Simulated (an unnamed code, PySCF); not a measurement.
Species: sum formula SOF, charge 0, multiplicity 2. It need not be the lowest isomer of its formula. SMILES: [S](=O)F
Geometry from a B3LYP-D3(BJ)/def2-TZVP (unnamed code) optimisation:
```xyz
3

O     -1.2135    -0.4937     0.0699
S     -0.1129     0.4581    -0.0167
F      1.2793    -0.3756    -0.0325
```
Charge 0, spin multiplicity 2.


Wanted: enthalpy of formation at 298 K (from the atomisation energy, B3LYP-D3(BJ)/def2-TZVP harmonic zero-point and thermal terms from PySCF, and the atoms' enthalpies of formation in the G2/97 table; no spin-orbit terms, and no core term in the frozen-core levels), in kJ/mol. Correlated levels leave the core frozen unless marked. UHF or UKS for open shells. No spin-orbit coupling. Non-relativistic. FCI takes restricted orbitals. The coupled-cluster limit lacks core correlation, which all-electron functionals hold. CBS(X,Y): correlation extrapolated as X^-3; Hartree-Fock from the larger set.

| level | program | enthalpy of formation at 298 K (kJ/mol) |
|---|---|---|
| HF/6-31G* | unnamed code | 293.8 |
| TPSS-D4/def2-TZVPD | PySCF + dftd4 | -307.0 |
| B2PLYP-D3(BJ)/def2-TZVPD | unnamed code + dftd3 | -271.1 |
| SCS-MP2/6-31G | unnamed code | 309.2 |

Problem. Predict the CCSD(T)/CBS(cc-pV(T+d)Z,cc-pV(Q+d)Z) result (unnamed code).

Solution. -272.0 kJ/mol
